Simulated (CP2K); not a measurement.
# C2H2F2S (SMILES FC1(F)CS1): PM3

What is the energy difference between two shapes of C2H2F2S at PM3? 

The calculation is run with CP2K 2026.2.

1 further run of the same task is left out (it didn't finish).

## 1. The structure to begin with

The species is C2H2F2S (7 atoms), meant as a singlet with charge 0. As SMILES, `FC1(F)CS1`. The shape is that of a GFN2-xTB optimisation.

Bond lengths: F1–C2 1.338 Å, C2–F3 1.338 Å, C2–C4 1.475 Å, C2–S5 1.786 Å, C4–S5 1.820 Å, C4–H6 1.082 Å, C4–H7 1.082 Å. Some angles: F1–C2–F3 107.8°, F1–C2–C4 120.1°, F1–C2–S5 118.7°, F3–C2–C4 120.1°, F3–C2–S5 118.8°, C4–C2–S5 67.1°, C2–C4–S5 64.7°, C2–S5–C4 48.3°, C2–C4–H6 117.7°, C2–C4–H7 117.8°.

## 2. Energy and forces at PM3

Input file gas.inp:

```
&GLOBAL
  PROJECT_NAME gas
  RUN_TYPE ENERGY_FORCE
  PRINT_LEVEL MEDIUM
&END GLOBAL

&FORCE_EVAL
  METHOD QS
  &DFT
    &QS
      METHOD PM3
      EPS_DEFAULT 1.0E-10
      &SE
        &COULOMB
          CUTOFF [angstrom] 50
          RC_RANGE [angstrom] 0
        &END COULOMB
        &EXCHANGE
          CUTOFF [angstrom] 50
          RC_RANGE [angstrom] 0
        &END EXCHANGE
      &END SE
    &END QS
    &POISSON
      PERIODIC NONE
      POISSON_SOLVER ANALYTIC
    &END POISSON
    &SCF
      SCF_GUESS ATOMIC
      EPS_SCF 1.0E-07
      MAX_SCF 100
      ADDED_MOS 8
      &DIAGONALIZATION
        ALGORITHM STANDARD
      &END DIAGONALIZATION
      &MIXING
        METHOD DIRECT_P_MIXING
        ALPHA 0.4
      &END MIXING
    &END SCF
    &PRINT
      &MOMENTS
        PERIODIC F
        REFERENCE COM
        MAX_MOMENT 1
      &END MOMENTS
      &MO ON
        ENERGIES T
        OCCUPATION_NUMBERS T
        NDIGITS 6
        &EACH
          QS_SCF 0
        &END EACH
        ADD_LAST NUMERIC
      &END MO
      &HIRSHFELD OFF
      &END HIRSHFELD
    &END PRINT
  &END DFT
  &SUBSYS
    &CELL
      ABC 12.3 13.1 12.3
      PERIODIC NONE
    &END CELL
    &COORD
      F      0.549610    -0.989240     1.387110
      C      0.129380    -0.652240     0.162330
      F     -0.643000    -1.645660    -0.291750
      C     -0.213350     0.749600    -0.141360
      S      1.285500     0.119090    -0.959560
      H     -0.048650     1.486330     0.633280
      H     -1.059490     0.932120    -0.790040
    &END COORD
    &TOPOLOGY
      &CENTER_COORDINATES
      &END CENTER_COORDINATES
    &END TOPOLOGY
  &END SUBSYS
  &PRINT
    &FORCES ON
    &END FORCES
  &END PRINT
&END FORCE_EVAL
```

Command:

```
$ OMP_NUM_THREADS=1 cp2k.psmp -i gas.inp -o gas.out
```

The program printed:

```text
CP2K| version string:                                       CP2K version 2026.2
[...]
 GLOBAL| Method name                                                        CP2K
[...]
 GLOBAL| Run type                                                   ENERGY_FORCE
[...]
 *** WARNING in qs_environment.F:2210 :: More added MOs requested than     ***
 *** available. The full set of unoccupied MOs will be used. Use           ***
 *** 'ADDED_MOS -1' to always use all available MOs and to get rid of this ***
[...]
                             - Atoms:                                          7
[...]
                             - Spherical basis functions:                     22
[...]
 Number of electrons:                                                         30
[...]
     1 P_Mix/Diag. 0.40E+00    0.0     0.60293655       -43.9808066005 -4.40E+01
[...]
    20 DIIS/Diag.  0.46E-07    0.0     0.00000005       -48.9901193731  9.95E-14
  *** SCF run converged in    20 steps ***
  Core-core repulsion energy [eV]:                           2158.26519958797644
  Core Hamiltonian energy [eV]:                             -2221.53664157092317
  Two-electron integral energy [eV]:                        -2539.63500291393166
  Electronic energy [eV]:                                   -3491.35414302788877
  Total energy [eV]:                                        -1333.08894343991255
  Atomic reference energy [eV]:                              1330.95192065454671
  Heat of formation [kcal/mol]:                               -49.28092006430406
[...]
 SE_DIPOLE| Moment [Debye]          1.28654382      -1.54688382      -0.30782039
 SE_DIPOLE| Derivative [a.u.]       0.00000000       0.00000000       0.00000000
 ENERGY| Total FORCE_EVAL ( QS ) energy [hartree]            -48.990119373099070
 FORCES| Atomic forces [hartree/bohr]
 FORCES|   Atom     x               y               z               |f|
 FORCES|      1 -9.00085090E-03 -1.33715783E-02  1.68904894E-02   2.33474422E-02
 FORCES|      2  4.45125473E-03 -2.55134316E-02  7.04265402E-03   2.68392965E-02
 FORCES|      3 -1.36266077E-02 -1.59242178E-02  1.04129617E-02   2.34028827E-02
 FORCES|      4  4.26066980E-03  1.70763895E-02 -9.71415036E-03   2.01027635E-02
 FORCES|      5  3.12119584E-02  2.13775471E-02 -3.05646893E-02   4.86352352E-02
 FORCES|      6 -6.41145838E-03  9.45959459E-03  6.13894205E-03   1.29721755E-02
 FORCES|      7 -1.08849660E-02  6.89569647E-03 -2.06207540E-04   1.28870336E-02
 FORCES| Sum    -1.10328413E-15  1.80411242E-15  6.24500451E-16
 FORCES| Total atomic force                                       2.20500755E-15
[...]
```

It took 0.44 s on 1 thread of Arm Neoverse N1, shared host; peak memory 0.14 GiB.

## 3. The distorted shape, same level

Input file qs.inp:

```
&global
    project qs
    run_type ENERGY_FORCE
    print_level MEDIUM
&end global

&force_eval
    method QS
    &dft
        &qs
            method PM3
            eps_default 1.0E-10
            &se
                &coulomb
                    cutoff [angstrom] 50
                    rc_range [angstrom] 0
                &end coulomb
                &exchange
                    cutoff [angstrom] 50
                    rc_range [angstrom] 0
                &end exchange
            &end se
        &end qs
        &poisson
            periodic NONE
            poisson_solver ANALYTIC
        &end poisson
        &scf
            scf_guess ATOMIC
            eps_scf 1.0E-07
            max_scf 100
            added_mos 8
            &diagonalization
                algorithm STANDARD
            &end diagonalization
            &mixing
                method DIRECT_P_MIXING
                alpha 0.4
            &end mixing
        &end scf
        &print
            &moments
                periodic F
                reference COM
                max_moment 1
            &end moments
            &mo ON
                energies T
                occupation_numbers T
                ndigits 6
                &each
                    qs_scf 0
                &end each
                add_last NUMERIC
            &end mo
            &hirshfeld OFF
            &end hirshfeld
        &end print
    &end dft
    &subsys
        &cell
            abc 12.4 13.1 12.3
            periodic NONE
        &end cell
        &coord
            F      0.574661    -0.983522     1.340655
            C      0.168195    -0.625295     0.229397
            F     -0.659231    -1.663966    -0.285047
            C     -0.149433     0.792256    -0.169854
            S      1.289908     0.103997    -0.928102
            H     -0.044310     1.437632     0.701252
            H     -1.114643     0.820216    -0.713389
        &end coord
        &topology
            &center_coordinates
            &end center_coordinates
        &end topology
    &end subsys
    &print
        &forces ON
        &end forces
    &end print
&end force_eval
```

Command:

```
$ OMP_NUM_THREADS=1 cp2k.psmp qs.inp > qs.out
```

The program printed:

```text
CP2K| version string:                                       CP2K version 2026.2
[...]
 GLOBAL| Method name                                                        CP2K
[...]
 GLOBAL| Run type                                                   ENERGY_FORCE
[...]
 *** WARNING in qs_environment.F:2210 :: More added MOs requested than     ***
 *** available. The full set of unoccupied MOs will be used. Use           ***
 *** 'ADDED_MOS -1' to always use all available MOs and to get rid of this ***
[...]
                             - Atoms:                                          7
[...]
                             - Spherical basis functions:                     22
[...]
 Number of electrons:                                                         30
[...]
     1 P_Mix/Diag. 0.40E+00    0.0     0.64828636       -43.9387990379 -4.39E+01
[...]
    22 DIIS/Diag.  0.42E-07    0.0     0.00000009       -48.9616494128 -1.07E-13
  *** SCF run converged in    22 steps ***
  Core-core repulsion energy [eV]:                           2167.55389085298930
  Core Hamiltonian energy [eV]:                             -2221.21742333741577
  Two-electron integral energy [eV]:                        -2557.30140787728305
  Electronic energy [eV]:                                   -3499.86812727605684
  Total energy [eV]:                                        -1332.31423642306800
  Atomic reference energy [eV]:                              1330.95192065454671
  Heat of formation [kcal/mol]:                               -31.41575043119795
[...]
 SE_DIPOLE| Moment [Debye]          1.00886218      -1.52388215      -0.80918019
 SE_DIPOLE| Derivative [a.u.]       0.00000000       0.00000000       0.00000000
 ENERGY| Total FORCE_EVAL ( QS ) energy [hartree]            -48.961649412845375
 FORCES| Atomic forces [hartree/bohr]
 FORCES|   Atom     x               y               z               |f|
 FORCES|      1  3.33922411E-02 -5.51780666E-02  1.56686691E-01   1.69441376E-01
 FORCES|      2 -7.95886895E-02 -3.18973378E-02 -1.57643496E-01   1.79452700E-01
 FORCES|      3  2.69056668E-02  3.97691330E-02  3.60501798E-02   6.00426041E-02
 FORCES|      4 -3.01929576E-02 -1.13500425E-02  1.86174043E-02   3.72430651E-02
 FORCES|      5  4.72646636E-02  2.49806560E-02 -4.94874512E-02   7.28490867E-02
 FORCES|      6 -4.78191764E-03  1.76814151E-02 -5.69706318E-03   1.91821715E-02
 FORCES|      7  7.00099322E-03  1.59942428E-02  1.47373511E-03   1.75214612E-02
 FORCES| Sum    -5.82867088E-16 -1.38777878E-16  1.69309011E-15
 FORCES| Total atomic force                                       1.79598092E-15
[...]
```

It took 0.44 s on 1 thread of Arm Neoverse N1, shared host; peak memory 0.14 GiB.

## 4. Outcome

Level: PM3.

| quantity | value |
| --- | --- |
| first shape: total energy | -48.99012 Eh |
| first shape: dipole moment | 2.04 D |
| first shape: HOMO energy | -10.05 eV |
| first shape: LUMO energy | -1.29 eV |
| first shape: HOMO–LUMO gap | 8.76 eV |
| first shape: heat of formation at this unrelaxed shape | -49.3 kcal/mol |
| first shape: largest force on an atom | 2.501 eV/Å |
| distorted shape: total energy | -48.96165 Eh |
| distorted shape: dipole moment | 2.00 D |
| distorted shape: HOMO energy | -10.01 eV |
| distorted shape: LUMO energy | -1.21 eV |
| distorted shape: HOMO–LUMO gap | 8.80 eV |
| distorted shape: heat of formation at this unrelaxed shape | -31.4 kcal/mol |
| distorted shape: largest force on an atom | 9.228 eV/Å |
| energy change with the atoms displaced | 0.775 eV |

**Reading.** With the atoms displaced the energy rises by 0.77 eV (74.7 kJ/mol). The first shape isn't relaxed at this level, so the change isn't measured from a minimum. The largest force (first shape) is 2.50 eV/Å: the shape isn't a stationary point for this species at this level.
